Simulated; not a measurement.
Born–Oppenheimer molecular dynamics of CH2BN (5 atoms, charge 0, multiplicity 1). It starts at the highest image of a converged band. Of that band: The profile has 3 maxima (images 1, 3, 5) with wells between them (images 2, 4): this band takes more than one step, which may be the mechanism or a detour left from its start path. Neighbouring images differ by up to 1.7 eV, so the band resolves the path poorly. A vibrational analysis at the climbing image gives one clearly imaginary mode, 739i cm⁻¹: a first-order saddle point.

Method: RKS PBE0-D4/def2-SVP.

* ensemble: NVE (velocity Verlet)
* time step: 0.5 fs
* steps asked: 200
* starting velocities drawn for: 300 K
* seed: 11760

First frame:

```xyz
5
Properties=species:S:1:pos:R:3
B -0.857 -0.451 -0.222
C 0.470 -0.763 0.204
N 0.648 0.470 0.582
H -1.822 -0.091 -0.816
H 1.561 0.836 0.252
```

Problem. What does the run give?

Solution. The run went to its last step.

```yaml
steps_done: 200
time_covered: 100 fs
mean_temperature_over_the_second_half: 2983 K
spread_of_the_potential_energy_over_the_second_half: 63.1 meV per atom
mean_potential_energy_of_the_second_half_above_the_start: -208.2 meV per atom
```

The conserved energy stayed within 0.89 meV per atom of its start (net change -0.23 meV per atom), so the integration is sound. The system heated up, since it started high on the potential surface and ran downhill. A run of 0.1 ps of so small a system gives no equilibrium averages. The orbitals stay closed-shell, which can raise the energy where a bond breaks towards radicals; this wasn't checked here.

Problem. What happens to the structure?

Solution. The step under study would form B1–H4 and break C2–H4. These pairs go: B1–H4 1.19 → 1.23 Å, C2–H4 2.60 → 2.52 Å. In the last frame they stand as after the step (other bonds may differ from the relaxed reactants and products). Also joined: B1–N3 1.94 → 1.36 Å. It ends as one piece, CH2BN. Pairs count as bonded within 1.25 times the sum of covalent radii (0.12 Å more for H–H). This is one draw of velocities; another would differ in detail.

Problem. How do temperature and energy run in time?

Solution. 
```tsv
time (fs)	T (K)	potential energy less start (eV)	conserved less start (meV/atom)
0.0	300	0.000	0.00
8.0	275	0.010	0.10
16.0	1956	-0.641	0.17
24.0	5263	-1.929	-0.89
32.0	2722	-0.941	-0.36
40.0	2991	-1.045	-0.36
48.0	3123	-1.095	-0.04
56.0	2322	-0.784	0.07
64.0	2649	-0.912	-0.16
72.0	3131	-1.098	-0.09
80.0	3390	-1.200	-0.28
88.0	2352	-0.796	-0.10
96.0	3754	-1.340	-0.17
```

Time of the run: 4 min on 1 thread of Intel(R) Xeon(R) Processor @ 2.70GHz, with other jobs on the host, peak memory 0.11 GiB.
